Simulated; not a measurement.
Worked example: correlation energy of C$_{2}$H$_{4}$O, singlet

Geometry: MP2(full)/6-31G*, from the G2/97 set.

```yaml
atoms:
  - { symbol: C, position_ang: [0.0000, 0.7316, -0.4291] }
  - { symbol: O, position_ang: [0.0000, 0.0000, 0.8076] }
  - { symbol: C, position_ang: [0.0000, -0.7316, -0.4291] }
  - { symbol: H, position_ang: [0.9196, 1.2688, -0.6483] }
  - { symbol: H, position_ang: [-0.9196, 1.2688, -0.6483] }
  - { symbol: H, position_ang: [-0.9196, -1.2688, -0.6483] }
  - { symbol: H, position_ang: [0.9196, -1.2688, -0.6483] }
```

Basis cc-pVTZ. Only valence electrons are correlated (noble-gas cores frozen), which leaves 18 electrons in 143 orbitals. R marks a restricted (for open shells ROHF) determinant.

Full CI isn't at hand for all of this; RCCSDT(Q) serves as the reference, and is uncertain by about the last step of the cluster series.

Runs differ by some tens of microhartree through their thresholds, so steps under 0.03 kcal/mol mean nothing.

| level | total energy (hartree) |
| --- | --- |
| RHF | -152.925004 |
| RMP2 | -153.500979 |
| RCCSD | -153.519294 |
| RCCSD(T) | -153.543623 |
| RCCSDT | -153.543697 |
| RCCSDT(Q) | -153.545007 |

Question: What is the correlation energy at RCCSDT(Q), and what share of it do RMP2 and RCCSD(T) recover?

Answer: E(corr) = -153.545007 − (-152.925004) = -0.620003 hartree = -16.871 eV. RMP2: -0.575975 / -0.620003 = 92.90 %. RCCSD(T): -0.618619 / -0.620003 = 99.78 %.

Question: By how many kcal/mol does RCCSD(T) miss RCCSDT(Q) (1 hartree = 627.509 kcal/mol), and which steps make up the rest?

Answer: -153.543623 − (-153.545007) = 0.001384 hartree = 0.87 kcal/mol. Steps: RCCSDT − RCCSD(T) = -0.05, RCCSDT(Q) − RCCSDT = -0.82 kcal/mol. Differences between like states or geometries often cancel part of this.

Timing: 22 of the runs behind this (inputs of 7 atoms) needed 1.1 to 56 s of wall time each (median 4.7 s), on 1 to 5 threads of AMD EPYC 7R13, plus one NVIDIA H100 GPU for 21 of the runs. Of these: CCSD(T)/cc-pVTZ, 9.5 s on one NVIDIA H100 GPU, with 5 threads; CCSDT(Q)/cc-pVTZ, 56 s on one NVIDIA H100 GPU, with 5 threads. Each time covers all that its run computed. The hosts were shared, and the program was a development build.
